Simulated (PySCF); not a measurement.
## C–Cl bond dissociation enthalpy (kJ/mol), weakest such bond computed

Computed at M06-2X/def2-TZVP // PBE0-D3(BJ)/def2-SVP with PySCF (density fitting, grid level 3). Enthalpies at 298.15 K use unscaled PBE0-D3(BJ)/def2-SVP harmonic frequencies.

| molecule | value | site or products |
| --- | --- | --- |
| 1,1-dichloro-2-fluoroethane, `FCC(Cl)Cl` (C2H3Cl2F) | 333 | `FC[CH]Cl` + Cl• |
| 1,1-dichloro-1-fluoroethane, `CC(F)(Cl)Cl` (C2H3Cl2F) | 336 | `C[C](F)Cl` + Cl• |
| methyl chloride, `CCl` (CH3Cl) | 356 | CH3• + Cl• |
| chlorofluoromethane, `FCCl` (CH2ClF) | 359 | `[CH2]F` + Cl• |
| difluorochloromethane, `FC(F)Cl` (CHClF2) | 362 | `F[CH]F` + Cl• |
| `FC(F)(F)Cl` (CClF3) | 364 | `F[C](F)F` + Cl• |
| 1-chloro-2-fluoroethene, `F/C=C/Cl` (C2H2ClF) | 400 | `[CH]=CF` + Cl• |

Gas phase, one low conformer a species, no spin-orbit coupling; the best conformer of a species may have been missed, which can turn small differences round.

Run times: 7 timed runs behind this (inputs of 5 to 8 atoms) needed 29 s to 18 min of wall time each (median 4.1 min), on one thread of various Arm Neoverse and Intel Xeon processors. The hosts were shared, so the times are rough.
